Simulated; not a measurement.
Input for the program: R-SVWN5/def2-TZVPPD on F2H2 (a complex). Files ending in .json are basis or fitting sets from the Basis Set Exchange.

Input:
```yaml
crystal:
  periodic: [false, false, false]
  atoms:
    - {symbol: F, position_ang: [-0.00194010, -0.04565024, 0.24123662]}
    - {symbol: H, position_ang: [-0.53058077, -0.70195368, -0.14684528]}
    - {symbol: F, position_ang: [-0.14212797, -0.33611991, 2.93754820]}
    - {symbol: H, position_ang: [0.00303350, -0.11431694, 2.04419509]}
basis:
  gaussian:
    orbitals: def2-TZVPPD.json
hamiltonian:
  xc: {name: SVWN5}
scf: {lower_state_search: off}
```

Program output:

```
WARN dft: RAYON_NUM_THREADS=2 ignored (pool sized by the plan → 2); use --threads N
Functional definition: SVWN5
these checks for a lower state are left out or cut short: stability, starts, cluster_reference, orbital_swaps, neighbouring_geometries, increment
integrals: 0.02 GiB planned
512 factors; their error is unknown
mean field: 0.22 GiB planned
mean field evaluation 1: about -5431.3528 eV, gradient 4.6e1 eV
mean field evaluation 2: about -5422.3149 eV, gradient 9.5e1 eV
mean field evaluation 4: about -5434.1791 eV, gradient 3.0e0 eV
mean field evaluation 8: about -5434.1886 eV, gradient 1.9e-2 eV
mean field -5434.18860527 eV, -199.7027478183 hartree, gradient 4.8e-6 eV, S^2 0.000000; 0 other end points of the search recorded, 0 dependent functions left out
reference -5434.18865369 eV, -199.7027495979 hartree; 10, 10 occupied and 104, 104 virtual orbitals, 512 factors
Total energy: -5434.18865369 eV, -199.7027495979 hartree
Checks for a lower state left out: stability, starts, cluster_reference, orbital_swaps, neighbouring_geometries, increment
```

Self-consistency was reached.

Cost: very roughly 0.24 core-seconds.
